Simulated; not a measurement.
# BH3+ (doublet): inputs that go wrong at distance B1–H2 = 1.135 Å

1 input is run for BH3+ (doublet) as typed; the log has to tell whether the result can be used and what must change.

Computed with an electronic-structure code, Gaussian basis. Level: the settings change from run to run.

8 further runs of the same task are left out: 5 that didn't finish, 3 set aside as unsound or not needed.

### Step 1. The system

The geometry derives from a PBE0/def2-TZVP stationary point (not a proven minimum). One bond is set to the value named and the two fragments are kept rigid.

4 atoms, charge 1, spin multiplicity 2.

Atoms are counted from 1 here; the program's logs count them from 0.

Bond lengths: B1–H2 1.135 Å, B1–H3 1.174 Å, B1–H4 1.276 Å. Angles: H2–B1–H3 145.8°, H2–B1–H4 68.5°, H3–B1–H4 145.8°.

Coordinates:

```xyz
4
charge 1, multiplicity 2
B     0.00000    0.00577    0.05966
H     0.00000    0.64433   -0.87867
H     0.00000    0.00577    1.23387
H     0.00000   -0.71201   -0.99509
```

### Step 2. Attempt 1

The input, in.yaml:

```yaml
crystal:
  periodic: [false, false, false]
  atoms:
    - {symbol: B, position_ang: [0.000000, 0.005772, 0.059659]}
    - {symbol: H, position_ang: [0.000000, 0.644332, -0.878673]}
    - {symbol: H, position_ang: [0.000000, 0.005772, 1.233873]}
    - {symbol: H, position_ang: [0.000000, -0.712012, -0.995087]}
basis:
  gaussian: {orbitals: cc-pVDZ}
total_charge: 1
magnetization: {spin_polarized: false, initial_magnetization: 1}
correlation: {method: sc_nevpt2, electrons: valence, active_space: {window: {electrons: 3, orbitals: 3}, states: [{multiplicity: 2, weights: [0]}]}}
accuracy: high
```

Run with:

```console
> dft run in.yaml --threads 1 --pin off --events-out ev --progress --plain --max-ram 2393MiB
```

The log of the run:

```text
Error: set 0 asks for 1 states and needs as many positive weights; it has [0.0]
```

Wall time 0.06 s (1 thread of AMD EPYC 7R43, shared host).

What is wrong: The run was refused. The list of states asked for (weights, spin or count) can't be met. Fix: mend what the message names.

### Step 3. Summary

```csv
attempt,level,ended,cause,time
1,"NEVPT2(3,3)/cc-pVDZ",refused,"the list of states asked for (weights, spin or count) can't be met",0.06 s
```

1 refused.
